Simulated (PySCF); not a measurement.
**From PBE0/pcSseg-2 to B97-2/pcSseg-2: the HOMO energy of 10 molecules**

Settings: PySCF, density fitting, no solvent, no relativity; the PBE0-D3(BJ)/def2-TZVP geometry of a molecule is the same in every run. Shieldings use GIAOs. PBE0: 25 % exact exchange; B97-2: 21 % exact exchange.

HOMO energy (eV):

| molecule | PBE0/pcSseg-2 | B97-2/pcSseg-2 |
| --- | --- | --- |
| CN(C)/C=C/C=O | -6.17 | -5.94 |
| CO | -7.94 | -7.66 |
| CN1CCCC1=O | -6.94 | -6.69 |
| O=C1CCCCN1 | -7.06 | -6.77 |
| O=CN1CCCC1 | -6.98 | -6.74 |
| C=CC(=O)N(C)C | -6.96 | ? |
| C=CC | -7.39 | -7.13 |
| BN | -8.72 | -8.42 |
| CC(C)(C)N=C=O | -7.96 | -7.69 |
| FC(F)=C(F)Cl | -7.50 | -7.25 |

Q: What should B97-2/pcSseg-2 give for `C=CC(=O)N(C)C`?

A: The functional change moves the other 9 molecules by +0.26 eV on average (standard deviation 0.02), which puts `C=CC(=O)N(C)C` at -6.96 + 0.26 = -6.70 eV. A straight line through the pairs, y = 0.975x + 0.08, gives -6.71 eV. The run gave -6.72 eV: the mean change misses by 0.02, the line by 0.01 eV.

Q: Which of the two rules would one have trusted beforehand?

A: Leaving out each listed molecule in turn and predicting it from the rest, the mean change misses by 0.022 eV on average and the line by 0.012; so the fitted line, and for `C=CC(=O)N(C)C` it was the closer one.

Q: How even is the effect, and which conclusions about the order would change?

A: Among the 9 molecules with both values given it runs from +0.23 eV for `CN(C)/C=C/C=O` to +0.30 eV for `BN`; `C=CC(=O)N(C)C` moves by +0.24 eV, inside this range. The change is of one sign for all of them. No pair among the 9 changes order.

Neither level serves as a reference here, and other classes of molecule may behave otherwise.

Wall-clock times with 6 to 16 atoms in the input: B97-2/pcSseg-2 NMR shielding (10 runs), 2.9 to 99 s each; PBE0/pcSseg-2 NMR shielding (10 runs), 4 to 94 s each. They ran on one thread of various AMD EPYC, Arm Neoverse and Intel Xeon processors. This isn't a like-for-like benchmark. The hosts were shared, so the times are rough.
